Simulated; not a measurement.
## Relaxing Ca2Si

The calculation used DFT PBE, scalar-relativistic, plane waves, PAW. Cutoff 420 eV, Γ-centred k mesh, Gaussian smearing, no spin polarisation in the final step.

The start puts Ca2Si on the cubic Laves (C15) structure type (Fd-3m, No. 227), with Si in place of Mg, Ca in place of Cu, at a guessed volume.

```
Ca Si
1.0
     0.00000    4.52518    4.52518
     4.52518    0.00000    4.52518
     4.52518    4.52518    0.00000
Ca Si
4 2
Direct
  0.62500 0.62500 0.62500
  0.12500 0.62500 0.62500
  0.62500 0.62500 0.12500
  0.62500 0.12500 0.62500
  0.00000 0.00000 0.00000
  0.25000 0.25000 0.25000
```

Cell and atoms relax at zero pressure; the relaxation can't lower the symmetry of the start.

Formation energies are uncorrected and refer to the elements' standard structures at the same level.

Question: What does it relax into?

Answer: It keeps Fd-3m (No. 227). The result has the cubic Laves (C15) structure. Conventional cell: a = 8.845 Å. Around Ca lie 6 Ca at 3.13 Å and 6 Si at 3.67 Å; Si is coordinated by 12 Ca at 3.67 Å and 4 Si at 3.83 Å.

```cif
data_structure
_symmetry_space_group_name_H-M 'Fd-3m:1'
_symmetry_Int_Tables_number 227
_cell_length_a 8.8448
_cell_length_b 8.8448
_cell_length_c 8.8448
_cell_angle_alpha 90.000
_cell_angle_beta 90.000
_cell_angle_gamma 90.000
_cell_volume 691.92
loop_
_atom_site_label
_atom_site_type_symbol
_atom_site_symmetry_multiplicity
_atom_site_Wyckoff_symbol
_atom_site_fract_x
_atom_site_fract_y
_atom_site_fract_z
_atom_site_occupancy
Ca1 Ca 16 d 0.12500 0.62500 0.12500 1
Si1 Si 8 a 0.50000 0.00000 0.50000 1
```

Question: What are its volume, energy, density and gap?

Answer: The volume per atom is 28.83 Å³, the density is 2.08 g/cm³ and the energy over the elements is 0.62 eV/atom. The gap on the 8×8×8 mesh is 0 eV (a metal).

The final run used a 8×8×8 mesh on its 6-atom cell and 0.10 eV smearing. The k mesh leaves about 4 meV/atom of noise in metals. A structure relaxed within its symmetry needn't be a true minimum.

Cost: 3 runs of about 0.52 core-minutes in all, on Intel Xeon 6975P-C (Granite Rapids) (shared hosts).